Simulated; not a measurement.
# Telling isomers of CH8NSi+ apart by their spectra

These gas-phase data were calculated for one isomer of CH8NSi+ at PBE-D3(BJ)/def2-SVP (harmonic, unscaled wavenumbers; equilibrium rotational constants with average atomic masses):

```
rotational constants            : 23, 4.781, 4.384 GHz
all wavenumbers above 1500 cm⁻¹ : 3385, 3335, 3127, 3125, 3011, 2266, 2265, 2224, 1559
```

Candidates:

(1) `C[SiH2][NH3+]`, a singlet
(2) `C[NH2+][SiH3]`, a singlet
(3) `[NH3+]C[SiH3]`, a singlet

Task: Assign the data to one candidate and say why.

Result: Candidate (2). 2 modes lie between 3250 and 3800 cm⁻¹, one for each N–H bond, while (1) has 3, (3) has 3.

The same quantities for all candidates:

```tsv
	rotational constants (GHz)	wavenumbers above 1500 cm⁻¹	E above the lowest, PBE-D3(BJ)/def2-SVP (kcal/mol)
(1)	15.22, 5.757, 4.653	3425, 3423, 3328, 3094, 3073, 2980, 2253, 2229, 1568, 1567	0.0
(2)	23, 4.781, 4.384	3385, 3335, 3127, 3125, 3011, 2266, 2265, 2224, 1559	17.4
(3)	23.16, 4.499, 4.143	3384, 3378, 3300, 3095, 3026, 2241, 2207, 2189, 1583, 1580	27.9
```

Harmonic stretches to hydrogen usually lie a few per cent above observed fundamentals. Programs: an electronic-structure code.

Time and hardware: 6 timed runs behind this (inputs of 11 atoms) took 6.6 to 50 s of wall time each (median 28 s), on 2 threads of Arm Neoverse V1. Launch command: `dft run input.yaml --threads 2 --pin off --max-ram 4350MiB --events-out events.jsonl --progress --plain --runs-dir runs`. The hosts were shared with other jobs. The program was a development build.
